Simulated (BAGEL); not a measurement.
# A workflow on C3H3NO (oxazole)

Aim: the energy (HF/6-31G**), then a single-point energy (CASSCF(6,5)/6-31G**) of C3H3NO (oxazole). 

Program for the calculation: BAGEL 1.2.2.

### 1 The structure to begin with

C3H3NO has 8 atoms, charge 0, and is taken as a singlet. As SMILES, `c1cocn1`. One bond was lengthened or shortened from a relaxed shape.

Bond lengths: C1–C2 1.348 Å, C2–O3 1.358 Å, O3–C4 1.344 Å, C1–N5 1.382 Å, C4–N5 1.285 Å, C1–H6 1.078 Å, C2–H7 1.184 Å, C4–H8 1.079 Å. Some angles: C1–C2–O3 107.9°, C2–C1–N5 109.0°, C2–O3–C4 104.3°, O3–C4–N5 114.7°, C1–N5–C4 104.2°, C1–C2–H7 135.2°, O3–C2–H7 117.0°, C2–C1–H6 129.0°, N5–C1–H6 122.1°, O3–C4–H8 116.9°.

### 2 A single-point energy at HF/6-31G(d,p) (density fitting with svp-jkfit, spherical functions) (run 1)

hf.json

```json
{ "bagel": [

{
  "title": "molecule",
  "basis": "6-31gss.json",
  "df_basis": "svp-jkfit",
  "angstrom": "true",
  "geometry": [
    { "atom": "C", "xyz": [   -0.168489,    0.914707,    0.396280 ] },
    { "atom": "C", "xyz": [    0.896811,    0.181407,    0.014780 ] },
    { "atom": "O", "xyz": [    0.437011,   -1.005893,   -0.458920 ] },
    { "atom": "C", "xyz": [   -0.898789,   -0.919393,   -0.334520 ] },
    { "atom": "N", "xyz": [   -1.320689,    0.188007,    0.163480 ] },
    { "atom": "H", "xyz": [   -0.192889,    1.906007,    0.818880 ] },
    { "atom": "H", "xyz": [    2.069100,    0.345200,    0.007300 ] },
    { "atom": "H", "xyz": [   -1.475789,   -1.771493,   -0.658420 ] }
  ]
},
{
  "title": "hf",
  "charge": 0
},
{
  "title": "print",
  "file": "orbitals.molden",
  "orbitals": "true"
}

]}
```

The basis set 6-31G** is read from a file made from the Basis Set Exchange's data (not shown).

Launch:

```
BAGEL_NUM_THREADS=1 BAGEL hf.json > hf.out
```

The program printed:

```text
* using 1 threads per process

  ===============================================================
  ===============================================================

  *** Geometry ***

  { "atom" : "C", "xyz" : [     -0.318398,      1.728546,      0.748861 ] },
  { "atom" : "C", "xyz" : [      1.694727,      0.342810,      0.027930 ] },
  { "atom" : "O", "xyz" : [      0.825831,     -1.900862,     -0.867233 ] },
  { "atom" : "C", "xyz" : [     -1.698465,     -1.737401,     -0.632151 ] },
  { "atom" : "N", "xyz" : [     -2.495741,      0.355282,      0.308932 ] },
  { "atom" : "H", "xyz" : [     -0.364507,      3.601831,      1.547459 ] },
  { "atom" : "H", "xyz" : [      3.910032,      0.652333,      0.013795 ] },
  { "atom" : "H", "xyz" : [     -2.788837,     -3.347637,     -1.244233 ] },

  Number of auxiliary basis functions:      433

  Since a DF basis is specified, we compute 2- and 3-index integrals:
    o Being stored without compression. Storage requirement is 0.025 GB

  Number of basis functions:       85
  Number of electrons      :       36

    * METHOD: MOLECULE                             0.20

  *** RHF ***

  === Nuclear Repulsion ===
   163.7254478551

      * DIIS with orbital gradients will be used.

  === RHF iteration (6-31gss.json) ===
      0       -244.45396582          0.01742197           0.05
      1       -244.58086533          0.01056465           0.04
      2       -244.62572551          0.00183129           0.05
      3       -244.62791717          0.00071812           0.05
      4       -244.62816442          0.00017256           0.05
      5       -244.62819699          0.00008395           0.05
      6       -244.62820355          0.00003554           0.05
      7       -244.62820546          0.00001031           0.05
      8       -244.62820561          0.00000410           0.05
      9       -244.62820562          0.00000249           0.05
     10       -244.62820563          0.00000082           0.05
     11       -244.62820563          0.00000041           0.05
     12       -244.62820563          0.00000012           0.05
     13       -244.62820563          0.00000004           0.05
     14       -244.62820563          0.00000001           0.04
     15       -244.62820563          0.00000001           0.05
    * SCF iteration converged.

    * Permanent dipole moment:
           (   -0.599211,     0.074194,     0.070961) a.u.

    * METHOD: HF                                   0.87

    * METHOD: PRINT                                0.02

  ===============================================================
```

Run time: 1.2 s. Hardware: 1 thread of Arm Neoverse V1, shared host; peak memory 0.26 GiB.

### 3 The energy at CASSCF(6,5)/6-31G(d,p) (density fitting with svp-jkfit, spherical functions, micro iterations 50, 3 states averaged) (run 2)

input.json

```json
{ "bagel": [

{
  "title": "molecule",
  "basis": "6-31gss.json",
  "df_basis": "svp-jkfit",
  "angstrom": "true",
  "geometry": [
    { "atom": "C", "xyz": [      -0.168489,       0.914707,       0.396280 ] },
    { "atom": "C", "xyz": [       0.896811,       0.181407,       0.014780 ] },
    { "atom": "O", "xyz": [       0.437011,      -1.005893,      -0.458920 ] },
    { "atom": "C", "xyz": [      -0.898789,      -0.919393,      -0.334520 ] },
    { "atom": "N", "xyz": [      -1.320689,       0.188007,       0.163480 ] },
    { "atom": "H", "xyz": [      -0.192889,       1.906007,       0.818880 ] },
    { "atom": "H", "xyz": [       2.069100,       0.345200,       0.007300 ] },
    { "atom": "H", "xyz": [      -1.475789,      -1.771493,      -0.658420 ] }
  ]
},

{
  "title": "hf"
},

{
  "title": "casscf",
  "nstate": 3,
  "nact": 5,
  "nclosed": 15,
  "nspin": 0,
  "active": [12, 17, 18, 19, 20],
  "thresh": 1.0e-7,
  "maxiter": 200,
  "natocc": "true",
  "maxiter_micro": 50
},

{
  "title": "print",
  "file": "orbitals.molden",
  "orbitals": "true"
}

]}
```

The basis set 6-31G** is read from a file made from the Basis Set Exchange's data (not shown).

Launch:

```
BAGEL_NUM_THREADS=1 BAGEL input.json > input.out
```

The program printed:

```text
* using 1 threads per process

  ===============================================================
  ===============================================================

  *** Geometry ***

  { "atom" : "C", "xyz" : [     -0.318398,      1.728546,      0.748861 ] },
  { "atom" : "C", "xyz" : [      1.694727,      0.342810,      0.027930 ] },
  { "atom" : "O", "xyz" : [      0.825831,     -1.900862,     -0.867233 ] },
  { "atom" : "C", "xyz" : [     -1.698465,     -1.737401,     -0.632151 ] },
  { "atom" : "N", "xyz" : [     -2.495741,      0.355282,      0.308932 ] },
  { "atom" : "H", "xyz" : [     -0.364507,      3.601831,      1.547459 ] },
  { "atom" : "H", "xyz" : [      3.910032,      0.652333,      0.013795 ] },
  { "atom" : "H", "xyz" : [     -2.788837,     -3.347637,     -1.244233 ] },

  Number of auxiliary basis functions:      433

  Since a DF basis is specified, we compute 2- and 3-index integrals:
    o Being stored without compression. Storage requirement is 0.025 GB

  Number of basis functions:       85
  Number of electrons      :       36

    * METHOD: MOLECULE                             0.20

  *** RHF ***

  === Nuclear Repulsion ===
   163.7254478551

      * DIIS with orbital gradients will be used.

  === RHF iteration (6-31gss.json) ===
      0       -244.45396582          0.01742197           0.05
      1       -244.58086533          0.01056465           0.05
      2       -244.62572551          0.00183129           0.05
      3       -244.62791717          0.00071812           0.05
      4       -244.62816442          0.00017256           0.05
      5       -244.62819699          0.00008395           0.05
      6       -244.62820355          0.00003554           0.05
      7       -244.62820546          0.00001031           0.05
      8       -244.62820561          0.00000410           0.05
      9       -244.62820562          0.00000249           0.05
     10       -244.62820563          0.00000082           0.05
     11       -244.62820563          0.00000041           0.05
     12       -244.62820563          0.00000012           0.05
     13       -244.62820563          0.00000004           0.05
     14       -244.62820563          0.00000001           0.05
     15       -244.62820563          0.00000001           0.05
    * SCF iteration converged.

    * Permanent dipole moment:
           (   -0.599211,     0.074194,     0.070961) a.u.

    * METHOD: HF                                   0.88

  ---------------------------
      CASSCF calculation
  ---------------------------

    ==== Active orbitals : =====
         Orbital 12
         Orbital 17
         Orbital 18
         Orbital 19
         Orbital 20
    ============================

    * nstate   :      3
    * nclosed  :     15
    * nact     :      5
    * nvirt    :     65
  === CASSCF iteration (6-31gss.json) ===

    * Using the second-order algorithm

      0  0      -244.67001468     4.84e-03      0.03
      0  1      -244.38755257     0.00e+00      0.03
      0  2      -244.35178998     0.00e+00      0.03

      1  0      -244.67730198     5.06e-04      0.27
      1  1      -244.40463198     0.00e+00      0.27
      1  2      -244.35518917     0.00e+00      0.27

      2  0      -244.67778924     1.01e-04      0.26
      2  1      -244.40495885     0.00e+00      0.26
      2  2      -244.35466020     0.00e+00      0.26

      3  0      -244.67783264     2.55e-05      0.26
      3  1      -244.40495233     0.00e+00      0.26
      3  2      -244.35462899     0.00e+00      0.26

      4  0      -244.67783880     6.69e-06      0.26
      4  1      -244.40494588     0.00e+00      0.26
      4  2      -244.35462953     0.00e+00      0.26

      5  0      -244.67784004     1.79e-06      0.24
      5  1      -244.40494369     0.00e+00      0.24
      5  2      -244.35463051     0.00e+00      0.24

      6  0      -244.67784035     4.94e-07      0.23
      6  1      -244.40494303     0.00e+00      0.23
      6  2      -244.35463086     0.00e+00      0.23

      7  0      -244.67784044     1.41e-07      0.21
      7  1      -244.40494284     0.00e+00      0.21
      7  2      -244.35463096     0.00e+00      0.21

      8  0      -244.67784046     4.21e-08      0.21
      8  1      -244.40494278     0.00e+00      0.21
      8  2      -244.35463099     0.00e+00      0.21

    * Second-order optimization converged. *

     guess   0:   closed 111..                open .....
     guess   1:   closed 11...                open ..11.
     guess   2:   closed 11...                open ..1.1

  === FCI iteration ===

      0  0      -244.62095033     2.06e-02      0.00
      0  1      -244.31866308     1.71e-02      0.00
      0  2      -244.22210773     2.30e-02      0.00

      1  0      -244.67288230     7.22e-03      0.00
      1  1      -244.36360980     1.11e-02      0.00
      1  2      -244.32196321     1.37e-02      0.00

      2  0      -244.67752426     2.00e-03      0.00
      2  1      -244.39295936     8.04e-03      0.00
      2  2      -244.34873689     6.31e-03      0.00

      3  0      -244.67782781     3.27e-04      0.00
      3  1      -244.40394971     2.79e-03      0.00
      3  2      -244.35407317     1.97e-03      0.00

      4  0      -244.67783962     9.47e-05      0.00
      4  1      -244.40482631     7.88e-04      0.00
      4  2      -244.35456692     6.46e-04      0.00

      5  0      -244.67784043     2.16e-05      0.00
      5  1      -244.40493093     3.03e-04      0.00
      5  2      -244.35462639     1.83e-04      0.00

      6  0      -244.67784046     5.09e-06      0.00
      6  1      -244.40494226     6.54e-05      0.00
      6  2      -244.35463078     4.03e-05      0.00

      7  0      -244.67784046     8.03e-07      0.00
      7  1      -244.40494277     1.12e-05      0.00
      7  2      -244.35463098     7.40e-06      0.00

      8  0 *    -244.67784046     9.62e-08      0.00
      8  1      -244.40494278     2.49e-06      0.00
      8  2      -244.35463099     1.16e-06      0.00

      9  0 *    -244.67784046     6.83e-08      0.00
      9  1      -244.40494278     3.72e-07      0.00
      9  2      -244.35463099     3.53e-07      0.00

     10  0 *    -244.67784046     6.61e-08      0.00
     10  1 *    -244.40494278     6.21e-08      0.00
     10  2 *    -244.35463099     4.87e-08      0.00

     * ci vector, state   0, <S^2> = -0.0000
       222..    -0.9525884059
       22.2.     0.1314154247
       2baab     0.0903011742
       2abba     0.0903011742
       2.2.2     0.0849234107
       22..2     0.0847236347
       2b2a.     0.0830998188
       2a2b.     0.0830998188
       22ba.    -0.0559524467
       22ab.    -0.0559524467
       2.22.     0.0553550754

     * ci vector, state   1, <S^2> = 0.0000
       2a2b.     0.3924542639
       2b2a.     0.3924542639
       22b.a    -0.3869557618
       22a.b    -0.3869557618
       22ba.     0.2687400669
       22ab.     0.2687400669
       22.2.    -0.2602905436
       22..2     0.1837493609
       2.2.2    -0.1514757857
       2abab     0.1493108564
       2baba     0.1493108564
       2.22.     0.1266224097
       2abba     0.1056864831
       2baab     0.1056864831
       ba22.    -0.0688763567
       ab22.    -0.0688763567
       222..     0.0602397889
       2a.b2     0.0585781981
       2b.a2     0.0585781981

     * ci vector, state   2, <S^2> = 0.0000
       22ba.    -0.6133134082
       22ab.    -0.6133134082
       22a.b    -0.1782674527
       22b.a    -0.1782674527
       2b2a.     0.1568386044
       2a2b.     0.1568386044
       222..     0.1092391237
       b2a2.    -0.1055104483
       a2b2.    -0.1055104483
       22.ba    -0.0988462921
       22.ab    -0.0988462921
       2b2.a    -0.0987712481
       2a2.b    -0.0987712481
       22.2.    -0.0782858752
       a22.b    -0.0725573892
       b22.a    -0.0725573892
       2.2.2    -0.0533555121

    * METHOD: CASSCF                               2.09

    * METHOD: PRINT                                0.02

  ===============================================================
```

Run time: 3.3 s. Hardware: 1 thread of Arm Neoverse V1, shared host; peak memory 0.26 GiB.

The roots found:

```
excited state  energy (eV)
            1        7.426
            2        8.795
```

### 4 What came out

| quantity | value |
| --- | --- |
| run 1, HF/6-31G**: total energy | -244.62821 Eh |
| run 1, HF/6-31G**: dipole moment | 1.55 D |
| run 1, HF/6-31G**: HOMO energy | -9.41 eV |
| run 1, HF/6-31G**: LUMO energy | 4.33 eV |
| run 1, HF/6-31G**: HOMO–LUMO gap | 13.74 eV |
| run 2, CASSCF(6,5)/6-31G**: energy of the lowest of 3 roots | -244.67784 Eh |
| run 2, CASSCF(6,5)/6-31G**: lowest excitation energy within this active space | 7.43 eV |

**Reading.** The orbitals (run 2, CASSCF(6,5)/6-31G**) are averaged over several states, so each root lies above its own optimum (it can stand above Hartree-Fock), and forces and dipoles share that bias. The basis has no diffuse functions, so Rydberg states are missing or pushed up, and the true lowest state may lie lower.
